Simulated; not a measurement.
Results of LC-ωPBE (PAW) for antifluorite Na₂Se.

Numerical settings: plane-wave cutoff 460 eV, 6×6×6 k mesh, Fermi–Dirac smearing 0.01 eV, scalar-relativistic PAW data made under PBE.

The direct gap at Γ against volume; x = 100 ln(V/25.623 Å³). One gap is withheld.

| V (Å³/atom) | x | gap (eV) |
|---|---|---|
| 24.342 | -5.13 | 7.827 |
| 24.982 | -2.53 | 7.724 |
| 25.623 | 0.00 | 7.626 |
| 26.009 | 1.50 | 7.570 |
| 26.904 | 4.88 | ? |

Fit a straight line to the rows shown, give the volume deformation potential and predict the withheld gap.

Means of the 4 rows: x̄ = -1.540, ȳ = 7.6867 eV. Σ(x − x̄)(y − ȳ) = -0.9888 and Σ(x − x̄)² = 25.481, so the slope is -0.0388 eV per unit of x, and dE_g/d ln V = -3.9 eV. At x = 4.88: 7.6867 + (-0.0388) × (4.88 − (-1.540)) = 7.438 eV. The run gives 7.445 eV, 0.007 eV above the line, as the curve bends the same way over all rows.

Spin–orbit coupling is not included.
